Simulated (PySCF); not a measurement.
Compound: C4H9O (charge -1).
SMILES: `CC(C)(C)[O-]`

The geometry is computed with GFN2-xTB (gas phase).

Masses are those of the commonest isotopes; rigid-rotor values at the optimised geometry. 

Question: Give the principal moments of inertia and the rotational constants in MHz.

Answer: Ia = 105.58, Ib = 105.59, Ic = 110.82 u·Å²; 505379 MHz·u·Å²/I gives A = 4787, B = 4786, C = 4560 MHz.

Question: What kind of rotor is it?

Answer: An oblate symmetric top, as the point group C3v requires two equal moments; Ray's κ = 0.997.

Question: Is it planar, by Δ = Ic − Ia − Ib?

Answer: Not planar: Δ = Ic − Ia − Ib = -100.34 u·Å². For a rigid frame Δ = −2 Σ m c², so Σ m c² = 50.17 u·Å² lies off the ab plane: 7.95 from hydrogen and 42.22 from heavier atoms. The atom farthest from that plane is 1.61 Å away.

Question: Give the other two planar moments, Paa and Pbb, and the rms extents of the mass along the axes.

Answer: Paa = Σ m a² = (Ib + Ic − Ia)/2 = 55.41 and Pbb = Σ m b² = (Ia + Ic − Ib)/2 = 55.41 u·Å². With the mass M = 73.07 u, the rms extents √(P/M) along a, b and c are 0.87, 0.87, 0.83 Å.

Not checked by GFN2-xTB frequencies. Zero-point vibration and centrifugal distortion are left out.

Cost: the B3LYP/pcJ-1 indirect spin-spin coupling run behind this (14 atoms in its input) took 25 s on one thread (processor not recorded).
